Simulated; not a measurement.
The inner images of a band of C₃H₄O₂ (9 atoms, charge 0, multiplicity 1) are given out of order.

The calculation used an electronic-structure code, RKS PBE-D4/6-31G.

Initial state:

```xyz
9
Properties=species:S:1:pos:R:3
O -0.742 1.597 0.175
C 0.468 1.146 0.182
C 0.774 -0.242 0.009
C -0.267 -1.138 -0.173
O -1.559 -0.759 -0.195
H 1.294 1.866 0.328
H 1.807 -0.590 0.020
H -0.122 -2.213 -0.312
H -1.565 0.288 -0.051
```

Final state:

```xyz
9
Properties=species:S:1:pos:R:3
O 1.531 1.995 0.361
C 0.578 1.193 0.195
C 0.721 -0.237 0.007
C -0.319 -1.104 -0.172
O -1.665 -0.816 -0.210
H -0.474 1.593 0.189
H 1.735 -0.643 0.010
H -0.172 -2.177 -0.311
H -1.846 0.151 -0.087
```

Put them in order from the first end to the last, with their energies above the first end.
A.
```xyz
9
Properties=species:S:1:pos:R:3
O 0.240 1.612 1.841
C 0.328 1.086 0.705
C 0.496 -0.349 0.457
C -0.107 -1.020 -0.561
O -1.044 -0.520 -1.446
H 0.335 1.742 -0.205
H 1.104 -0.920 1.164
H 0.054 -2.081 -0.759
H -1.318 0.402 -1.213
```
B.
```xyz
9
Properties=species:S:1:pos:R:3
O -0.552 1.677 0.916
C 0.488 1.179 0.401
C 0.708 -0.253 0.197
C -0.247 -1.101 -0.281
O -1.520 -0.773 -0.679
H 1.277 1.856 0.005
H 1.710 -0.651 0.371
H -0.049 -2.157 -0.476
H -1.726 0.177 -0.471
```
C.
```xyz
9
Properties=species:S:1:pos:R:3
O -0.675 1.647 0.517
C 0.485 1.170 0.287
C 0.746 -0.242 0.124
C -0.256 -1.116 -0.223
O -1.556 -0.778 -0.441
H 1.335 1.866 0.130
H 1.767 -0.616 0.211
H -0.074 -2.176 -0.412
H -1.684 0.199 -0.209
```
D.
```xyz
9
Properties=species:S:1:pos:R:3
O 0.451 1.612 1.879
C 0.273 1.057 0.767
C 0.413 -0.368 0.516
C -0.088 -1.007 -0.580
O -0.880 -0.471 -1.573
H 0.025 1.691 -0.128
H 0.941 -0.963 1.265
H 0.072 -2.069 -0.774
H -1.119 0.472 -1.390
```
E.
```xyz
9
Properties=species:S:1:pos:R:3
O -0.382 1.663 1.281
C 0.467 1.171 0.501
C 0.663 -0.279 0.261
C -0.230 -1.086 -0.360
O -1.451 -0.729 -0.907
H 1.117 1.852 -0.099
H 1.619 -0.711 0.571
H -0.034 -2.141 -0.557
H -1.680 0.214 -0.707
```
F.
```xyz
9
Properties=species:S:1:pos:R:3
O -0.179 1.627 1.560
C 0.428 1.152 0.577
C 0.618 -0.308 0.320
C -0.190 -1.063 -0.453
O -1.341 -0.658 -1.120
H 0.885 1.843 -0.175
H 1.472 -0.789 0.808
H -0.013 -2.123 -0.644
H -1.591 0.272 -0.891
```
G.
```xyz
9
Properties=species:S:1:pos:R:3
O 0.022 1.611 1.737
C 0.379 1.121 0.642
C 0.566 -0.328 0.387
C -0.143 -1.039 -0.522
O -1.200 -0.585 -1.298
H 0.626 1.802 -0.211
H 1.289 -0.861 1.012
H 0.020 -2.101 -0.714
H -1.471 0.334 -1.049
```

C (+21.6 kJ/mol), B (+61.2 kJ/mol), E (+93.8 kJ/mol), F (+107.7 kJ/mol), G (+97.6 kJ/mol), A (+77.7 kJ/mol), D (+62.1 kJ/mol).

The run took 2.1 min on 1 thread of AMD EPYC 7R43 64-Core Processor (Zen 3), on a shared host, peak memory 0.12 GiB.
